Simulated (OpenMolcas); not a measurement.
# quartet HS: a chain of runs

Aim: a series of 9 runs (ROHF/3-21G, CASSCF(7,5)/3-21G, CASPT2(7,5)/3-21G, CASPT2[IPEA 0](7,5)/3-21G, SC-NEVPT2(7,5)/3-21G, PC-NEVPT2(7,5)/3-21G, MC-PDFT[tPBE](7,5)/3-21G, MRCI(7,5)/3-21G, and more) of quartet HS. 

Program for the calculation: OpenMolcas 26.06.

## Step 1: The structure to begin with

HS: 2 atoms, total charge 0, spin state quartet. SMILES of the parent species: `[SH]`. The coordinates come from a GFN2-xTB relaxation. That shape belongs to the parent species and isn't relaxed for this state.

Bond lengths: S1–H2 1.330 Å.

## Step 2: The energy at ROHF/3-21G (run 1)

step1.input

```
* HS Hartree-Fock
>>> EXPORT MOLCAS_PRINT=2

&GATEWAY
 BASLIB
 $CurrDir
 COORD
 2
 angstrom
 S        0.568010      -0.185670       0.292090
 H       -0.568010       0.185670      -0.292090
 BASIS
 3-21G
 GROUP
 NoSym

&SEWARD

&SCF
 UHF
 SPIN
 4
 PRORBITALS
 1 1

&RASSCF
 FILEORB
 $Project.UnaOrb
 SPIN
 4
 NACTEL
 3 0 0
 INACTIVE
 7
 RAS2
 3
 OUTORBITALS
 Canonical
 ORBLISTING
 Nothing
```

The basis set 3-21G is read from a file made from the Basis Set Exchange's data (not shown).

On the command line:

```console
$ export MOLCAS_MEM=1860
$ pymolcas step1.input > step1.log
```

Log:

```text
--- Start Module: gateway ---
[...]
--- Stop Module: gateway /rc=_RC_ALL_IS_WELL_ ---
[...]
      Basis functions           15
[...]
--- Start Module: scf ---
[...]
       Convergence after  12 Iterations
[...]
::    Total SCF energy                               -395.9003616553
[...]
      Total spin, S                                     1.5001257309
[...]
--- Stop Module: scf /rc=_RC_ALL_IS_WELL_ ---
--- Start Module: rasscf ---
[...]
      Number of active orbitals                  3
[...]
      Spin quantum number                      1.5
[...]
      Active orbitals                            3
[...]
      Number of CSFs                             1
[...]
      Number of root(s) required                 1
[...]
      Convergence after  5 iterations
[...]
      printout of CI-coefficients larger than  0.05 for root  1
      energy=    -395.900083
      conf/sym  111     Coeff  Weight
             1  uuu   1.00000 1.00000
      Natural orbitals and occupation numbers for root  1
      sym 1:   1.000000   1.000000   1.000000
      ************************************************************************************************************************
      *                                                    Final results                                                     *
[...]
::    RASSCF root number  1 Total energy:   -395.90008314
[...]
      Total electronic charge=   17.000000
      Total            charge=   -0.000000
[...]
      Dipole Moment (debye):
      Origin of the operator (angstrom)=    0.5333   -0.1743    0.2742
                   X=  9.0580E-01               Y= -2.9609E-01               Z=  4.6579E-01           Total=  1.0607E+00
      Quadrupole Moment (debye*angstrom):
[...]
--- Stop Module: rasscf /rc=_RC_ALL_IS_WELL_ ---
[...]
```

Wall time 3.9 s (1 thread of Intel Xeon Platinum 8259CL at 2.50GHz (Skylake/Cascade Lake), shared host); peak memory 0.37 GiB.

## Step 3: The energy at CASSCF(7,5)/3-21G (run 2)

step2.inp

```
* HS CASSCF
>>> EXPORT MOLCAS_PRINT=2
&GATEWAY
BasLib=$CurrDir
Coord
2
angstrom
S        0.568010      -0.185670       0.292090
H       -0.568010       0.185670      -0.292090
Basis=3-21G
Group=NoSym
&SEWARD
&RASSCF
FileOrb=$CurrDir/step1.RasOrb
Spin=4
Nactel=7 0 0
Inactive=5
Ras2=5
OrbListing=Nothing
```

The basis set 3-21G is read from a file made from the Basis Set Exchange's data (not shown).

On the command line:

```console
$ export MOLCAS_MEM=1860
$ pymolcas step2.inp > step2.log
```

Log:

```text
--- Start Module: gateway ---
[...]
--- Stop Module: gateway /rc=_RC_ALL_IS_WELL_ ---
--- Start Module: seward ---
[...]
      Basis functions           15
--- Stop Module: seward /rc=_RC_ALL_IS_WELL_ ---
--- Start Module: rasscf ---
[...]
      Number of active orbitals                  5
[...]
      Spin quantum number                      1.5
[...]
      Active orbitals                            5
[...]
      Number of CSFs                            10
[...]
      Number of root(s) required                 1
[...]
      Convergence after  4 iterations
[...]
      printout of CI-coefficients larger than  0.05 for root  1
      energy=    -395.900083
      conf/sym  11111     Coeff  Weight
             1  22uuu   1.00000 1.00000
      Natural orbitals and occupation numbers for root  1
      sym 1:   2.000000   2.000000   1.000000   1.000000   1.000000
      ************************************************************************************************************************
      *                                                    Final results                                                     *
[...]
::    RASSCF root number  1 Total energy:   -395.90008314
[...]
      Total electronic charge=   17.000000
      Total            charge=   -0.000000
[...]
      Dipole Moment (debye):
      Origin of the operator (angstrom)=    0.5333   -0.1743    0.2742
                   X=  9.0578E-01               Y= -2.9608E-01               Z=  4.6578E-01           Total=  1.0607E+00
      Quadrupole Moment (debye*angstrom):
[...]
--- Stop Module: rasscf /rc=_RC_ALL_IS_WELL_ ---
[...]
```

It took 2.3 s on 1 thread of Intel Xeon Platinum 8259CL at 2.50GHz (Skylake/Cascade Lake), shared host; peak memory 0.37 GiB.

Runs 3 to 4 aren't shown in full; the table further down has their settings and results.

## Step 4: The energy at SC-NEVPT2(7,5)/3-21G (run 5)

step5.input

```
>>> EXPORT MOLCAS_PRINT=2

&GATEWAY
  BASLIB=$CurrDir
  COORD
  2
  angstrom
  S        0.568010      -0.185670       0.292090
  H       -0.568010       0.185670      -0.292090
  BASIS=3-21G
  GROUP=NoSym

&SEWARD

&RASSCF
  FILEORB=$CurrDir/step2.RasOrb
  SPIN=4
  NACTEL=7 0 0
  INACTIVE=5
  RAS2=5
  ORBLISTING=Nothing

&CASPT2
  SC-NEVPT2
  FROZEN=5
```

The basis set 3-21G is read from a file made from the Basis Set Exchange's data (not shown).

On the command line:

```console
$ export MOLCAS_MEM=1860
$ pymolcas step5.input > step5.log
```

Log:

```text
--- Start Module: gateway ---
[...]
--- Stop Module: gateway /rc=_RC_ALL_IS_WELL_ ---
[...]
      Basis functions           15
[...]
--- Start Module: rasscf ---
[...]
      Number of active orbitals                  5
[...]
      Spin quantum number                      1.5
[...]
      Active orbitals                            5
[...]
      Number of CSFs                            10
[...]
      Number of root(s) required                 1
[...]
      Convergence after  4 iterations
[...]
      printout of CI-coefficients larger than  0.05 for root  1
      energy=    -395.900083
      conf/sym  11111     Coeff  Weight
             1  22uuu   1.00000 1.00000
      Natural orbitals and occupation numbers for root  1
      sym 1:   2.000000   2.000000   1.000000   1.000000   1.000000
      ************************************************************************************************************************
      *                                                    Final results                                                     *
[...]
::    RASSCF root number  1 Total energy:   -395.90008314
[...]
      Total electronic charge=   17.000000
      Total            charge=   -0.000000
[...]
      Dipole Moment (debye):
      Origin of the operator (angstrom)=    0.5333   -0.1743    0.2742
                   X=  9.0577E-01               Y= -2.9608E-01               Z=  4.6578E-01           Total=  1.0607E+00
      Quadrupole Moment (debye*angstrom):
[...]
--- Stop Module: rasscf /rc=_RC_ALL_IS_WELL_ ---
--- Start Module: caspt2 ---
[...]
      E2 (Variational):          -0.0234654964
[...]
      E2 (Variational):          -0.0230324563
      Total energy:            -395.9231155952
[...]
      Reference weight:           0.99182
[...]
::    SC-NEVPT2 Root  1     Total energy:   -395.92311560
[...]
--- Stop Module: caspt2 /rc=_RC_ALL_IS_WELL_ ---
[...]
```

Wall time 2.5 s (1 thread of Intel Xeon Platinum 8259CL at 2.50GHz (Skylake/Cascade Lake), shared host); peak memory 0.37 GiB.

Runs 6 to 8 aren't shown in full; the table further down has their settings and results.

## Step 5: A single-point energy at MRACPF(7,5)/3-21G (run 9)

step9.inp

```
&gateway
  baslib
  $CurrDir
  coord
  2
  angstrom
  S        0.568010      -0.185670       0.292090
  H       -0.568010       0.185670      -0.292090
  basis
  3-21G
  group
  NoSym

&seward

&rasscf
  fileorb
  $CurrDir/step2.RasOrb
  spin
  4
  nactel
  7 0 0
  inactive
  5
  ras2
  5
  orblisting
  Nothing

&motra
  lumorb
  frozen
  5

&guga
  electrons
  7
  spin
  4
  inactive
  0
  active
  5
  ciall
  1

&mrci
  acpf
```

The basis set 3-21G is read from a file made from the Basis Set Exchange's data (not shown).

On the command line:

```console
$ export MOLCAS_MEM=1860
$ pymolcas step9.inp > step9.log
```

Log:

```text
--- Start Module: gateway ---
[...]
--- Stop Module: gateway /rc=_RC_ALL_IS_WELL_ ---
[...]
      Basis functions           15
[...]
      Number of active orbitals                  5
[...]
      Spin quantum number                      1.5
[...]
      Active orbitals                            5
[...]
      Number of CSFs                            10
[...]
      Number of root(s) required                 1
[...]
      Convergence after  4 iterations
[...]
      printout of CI-coefficients larger than  0.05 for root  1
      energy=    -395.900083
      conf/sym  11111     Coeff  Weight
             1  22uuu   1.00000 1.00000
      Natural orbitals and occupation numbers for root  1
      sym 1:   2.000000   2.000000   1.000000   1.000000   1.000000
      ************************************************************************************************************************
      *                                                    Final results                                                     *
[...]
::    RASSCF root number  1 Total energy:   -395.90008314
[...]
      Dipole Moment (debye):
      Origin of the operator (angstrom)=    0.5333   -0.1743    0.2742
                   X=  9.0577E-01               Y= -2.9608E-01               Z=  4.6578E-01           Total=  1.0607E+00
      Quadrupole Moment (debye*angstrom):
[...]
--- Start Module: guga ---
[...]
--- Stop Module: guga /rc=_RC_ALL_IS_WELL_ ---
--- Start Module: mrci ---
[...]
       USE THE DEFAULT ACPF G-VALUE GFAC=  0.28571428571428570
[...]
    MR ACPF CALCULATION.
[...]
            REFERENCE CI ENERGY:  -395.90008314
[...]
        ACPF CORRELATION ENERGY:    -0.03320047
                    ACPF ENERGY:  -395.93328361
[...]
      Total electronic charge=   17.000000
      Total            charge=    0.000000
[...]
  ACPF State   1     Total energy:   -395.93328361
[...]
```

Run time: 3.9 s. Hardware: 1 thread of Intel Xeon Platinum 8259CL at 2.50GHz (Skylake/Cascade Lake), shared host; peak memory 0.37 GiB.

## Step 6: All runs side by side

```csv
run,level,active rule,inactive,energy (Eh),dipole moment (D) of the reference,wall time
1,ROHF/3-21G,–,–,-395.900083,1.06,3.9 s
2,"CASSCF(7,5)/3-21G",full valence,5,-395.900083,1.06,2.3 s
3,"CASPT2(7,5)/3-21G",full valence,5,-395.926452,1.06,2.9 s
4,"CASPT2[IPEA 0](7,5)/3-21G",full valence,5,-395.927804,1.06,3.3 s
5,"SC-NEVPT2(7,5)/3-21G",full valence,5,-395.923116,1.06,2.5 s
6,"PC-NEVPT2(7,5)/3-21G",full valence,5,-395.923549,1.06,3.6 s
7,"MC-PDFT[tPBE](7,5)/3-21G",full valence,5,-396.325158,1.06,3.6 s
8,"MRCI(7,5)/3-21G",full valence,5,-395.932869,1.06,4.5 s
9,"MRACPF(7,5)/3-21G",full valence,5,-395.933284,1.06,3.9 s
```

## Step 7: Results

| quantity | value |
| --- | --- |
| run 9, MRACPF(7,5)/3-21G: total energy | -395.93328 Eh |
| run 9, MRACPF(7,5)/3-21G: dipole moment (CASSCF density) | 1.06 D |

**Reading.** Below the ROHF energy at the same shape and in the same basis (3-21G): CASSCF(7,5) +0.0 mEh; CASPT2(7,5) -26.4 mEh; CASPT2[IPEA 0](7,5) -27.7 mEh; SC-NEVPT2(7,5) -23.0 mEh; PC-NEVPT2(7,5) -23.5 mEh; MRCI(7,5) -32.8 mEh. Active-space methods hold only the correlation inside their space unless a perturbation or CI step follows. All runs together took 31 s, the longest 4.5 s.
